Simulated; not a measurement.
Input:

Input:
```yaml
crystal:
  periodic: [false, false, false]
  atoms:
    - {symbol: O, position_ang: [0.39958647, 1.19705172, 0.49062668]}
    - {symbol: C, position_ang: [0.16077201, 0.04986817, 0.01460440]}
    - {symbol: N, position_ang: [0.99490316, -0.87693290, -0.41154964]}
    - {symbol: C, position_ang: [-1.32751809, -0.33678506, -0.08884436]}
    - {symbol: H, position_ang: [-1.84871721, 0.39581689, -0.71352551]}
    - {symbol: H, position_ang: [-1.46283536, -1.33583130, -0.50633873]}
    - {symbol: H, position_ang: [-1.78317322, -0.28964351, 0.90550806]}
    - {symbol: H, position_ang: [1.93418841, -0.48672424, -0.28437002]}
basis:
  gaussian:
    orbitals: 6-31G
total_charge: -1
magnetization: {spin_polarized: false}
correlation: {method: ccsd_t, electrons: outside_noble_gas}
```

Problem. Predict the final energy.

Solution. -207.71804 Eh (CCSD(T)/6-31G). The basis has 44 functions.
